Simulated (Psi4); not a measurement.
C₂H₃O₂, charge -1, singlet, at the geometry of the source list (a gas-phase anion, which may not be bound at this level); CCSD(T)/6-31G* run with Psi4.

Input for Psi4:
```
memory 2 GB

molecule mol {
-1 1
C    -1.055288   -0.067338    0.000000
O    -0.835098   -1.261681    0.000000
O    -0.124079    0.903369    0.000000
H    -2.052439    0.391126    0.000000
C     1.232820    0.413815    0.000000
H     1.417042   -0.189644    0.889397
H     1.417042   -0.189644   -0.889397
}

set {
  basis 6-31g*
  reference rhf
  freeze_core true
  mp2_type conv
  scf_type pk
  puream true
  d_convergence 1e-8
}

energy('ccsd(t)')
print_variables()
```

Output, abridged:

```
   => Loading Basis Set <=

    Name: 6-31G*
    Role: ORBITAL
    Keyword: BASIS

         ---------------------------------------------------------
                                   SCF
               by Justin Turney, Rob Parrish, Andy Simmonett
                          and Daniel G. A. Smith
                              RHF Reference
         ---------------------------------------------------------

  ==> Geometry <==

    Molecular point group: cs
    Full point group: Cs

    Geometry (in Angstrom), charge = -1, multiplicity = 1:

       Center              X                  Y                   Z               Mass
    ------------   -----------------  -----------------  -----------------  -----------------
         C           -0.844762442034    -0.040877607178     0.000000000000    12.000000000000
         O           -0.624572442034    -1.235220607178     0.000000000000    15.994914619570
         O            0.086446557966     0.929829392822     0.000000000000    15.994914619570
         H           -1.841913442034     0.417586392822     0.000000000000     1.007825032230
         C            1.443345557966     0.440275392822     0.000000000000    12.000000000000
         H            1.627567557966    -0.163183607178     0.889397000000     1.007825032230
         H            1.627567557966    -0.163183607178    -0.889397000000     1.007825032230

  Running in cs symmetry.

  Rotational constants: A =      0.65832  B =      0.25134  C =      0.18838 [cm^-1]
  Rotational constants: A =  19735.95842  B =   7534.99046  C =   5647.38035 [MHz]
  Nuclear repulsion =  114.081714506359233

  Charge       = -1
  Multiplicity = 1
  Electrons    = 32
  Nalpha       = 16
  Nbeta        = 16

  ==> Algorithm <==

  SCF Algorithm Type is PK.
  DIIS enabled.
  MOM disabled.
  Fractional occupation disabled.
  Guess Type is SAD.
  Energy threshold   = 1.00e-08
  Density threshold  = 1.00e-08
  Integral threshold = 1.00e-12

  ==> Primary Basis <==

  Basis Set: 6-31G*
    Blend: 6-31G*
    Number of shells: 30
    Number of basis functions: 62
    Number of Cartesian functions: 66
    Spherical Harmonics?: true
    Max angular momentum: 2

  ==> Integral Setup <==

  Using in-core PK algorithm.
   Calculation information:
      Number of atoms:                   7
      Number of AO shells:              30
      Number of primitives:             72
      Number of atomic orbitals:        66
      Number of basis functions:        62

[...]
  @RHF Final Energy:  -227.08263156999985
    Total Energy =                       -227.0826315699998474
[...]
              7   0        -0.0099579629

    Largest TIjAb Amplitudes:
     10  10  31  31        -0.0587902634
      8   8   7   7        -0.0494567111
      9   9  31  31        -0.0432929269
     11  11  31  31        -0.0330408186
     10  11  31  31         0.0309821731
     11  10  31  31         0.0309821731
      9  10  31  31        -0.0271464345
     10   9  31  31        -0.0271464345
     11  11  32  32        -0.0268567644
      8   8  32  32        -0.0246996654

    SCF energy       (wfn)                    = -227.082631569999847
    Reference energy (file100)                = -227.082631570000132

    Opposite-spin MP2 correlation energy      =   -0.445406616005324
    Same-spin MP2 correlation energy          =   -0.162680278634093
    Singles MP2 correlation energy            =   -0.000000000000000
    MP2 correlation energy                    =   -0.608086894639417
      * MP2 total energy                      = -227.690718464639559

    Opposite-spin CCSD correlation energy     =   -0.485339781854020
    Same-spin CCSD correlation energy         =   -0.143285916514764
    Singles CCSD correlation energy           =    0.000000000000000
    CCSD correlation energy                   =   -0.628625698368783
      * CCSD total energy                     = -227.711257268368911

            **************************
            *                        *
            *        CCTRIPLES       *
            *                        *
            **************************

    Wave function   =    CCSD_T
    Reference wfn   =      RHF

    Nuclear Rep. energy (wfn)                =  114.081714506359233
    SCF energy          (wfn)                = -227.082631569999847
    Reference energy    (file100)            = -227.082631570000132
    CCSD energy         (file100)            =   -0.628625698368783
    Total CCSD energy   (file100)            = -227.711257268368911

    Number of ijk index combinations:              364
    Approx. words needed per explicit thread:          119164
    Number of threads for explicit ijk threading:    1

    MKL num_threads set to 1 for explicit threading.

    (T) energy                                =   -0.019829986964728
      * CCSD(T) total energy                  = -227.731087255333648

  Variable Map:
  ----------------------------------------------------------------------------
[...]
  Array Variable Map:
  ----------------------------------------------------------------------------
[...]
[...]
```
